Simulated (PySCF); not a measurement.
## Checking a proposed structure

A compound C3H3F3 gives the data below (simulated from a calculation) and was assigned the structure `F/C=C/C(F)F`.

13C{1H} NMR (computed): δ 173.9 (C, dt, J = 336.2, 29.1 Hz), 117.6 (CH, td, J = 300.3, 56.8 Hz), 103.0 (CH2, d, J = 15.0 Hz).

1H NMR (400 MHz, computed): δ 6.35 (tdd, J = 59.0, 7.0, 2.4 Hz, 1H), 5.50 (m, 1H), 5.44 (m, 1H).

Rapidly exchanging positions averaged, one computed conformer, non-relativistic Hamiltonian, no solvent. Structure optimised with GFN2-xTB; B3LYP/pcJ-1 coupling constants; NMR shieldings at PBE0/pcSseg-1/GIAO; PySCF 2.14.0 with density-fitted response routines.

References, each an isolated molecule treated in the same way: 1H (σ = 31.72 ppm) and 13C (σ = 186.93 ppm) vs TMS.

Q: Compare with the shifts computed for the proposed structure, pairing carbons in order of shift.

A: Mapped SMILES: `[F:1]/[CH:2]=[CH:3]/[CH:4]([F:5])[F:6]`. Hydrogens are named by the atom that carries them.

| atom | computed for proposal | given list | difference |
| --- | --- | --- | --- |
| C2 | 165.4 | 173.9 | -8.5 |
| C4 | 118.2 | 117.6 | +0.6 |
| C3 | 113.9 | 103.0 | +10.9 |

The rms difference is 8.0 ppm and the largest +10.9 ppm at C3 (alkene CH). The carbon types in order of shift don't match either: CH, CH, CH for the proposal against C, CH, CH2 in the data. The proposal doesn't fit.

Q: Which isomer fits?

A: SMILES FC(=C)C(F)F.

1. Carbon types of the structure: 1 × C, 1 × CH, 1 × CH2, which accounts for all hydrogens.
2. δC 173.9: fully substituted alkene carbon.
3. δC 117.6: allylic sp3 CH bonded to 2 F; 2 electronegative neighbours deshield it.
4. δC 103.0: terminal =CH2 carbon; an sp2 carbon of a C=C bond.
5. δH 5.50, 5.44: hydrogen on a terminal =CH2 carbon; attached to an sp2 carbon and in the plane of the double bond.

Other isomers checked: F/C=C\C(F)F (rms 9.5 ppm).

This is the structure that produced the data.

Common functionals overestimate the size of one-bond C–F couplings by tens of Hz; these are unscaled. Multiplet labels drop couplings under 1 Hz and merge nearly equal ones. Shifts are as computed. Against solution values, carbons near 30 ppm lie about +3 ppm off and those near 130 ppm about +5 ppm. Of 1211 compounds with measured shifts, 218 miss one by over three times the rms of a fit or turn the order of signals round; such compounds aren't used in these exercises. Only one conformer was computed, so three-bond couplings in flexible chains and rings are approximate.

Wall-clock times with 9 atoms in the input: PBE0/pcSseg-1 NMR shielding (3 runs), 13 to 45 s each; B3LYP/pcJ-1 indirect spin-spin coupling, 55 s. They ran on one thread of Arm Neoverse N1 or Intel Xeon at 2.5 GHz (where recorded). Each time covers all that its run computed. Some hosts were shared with other jobs.
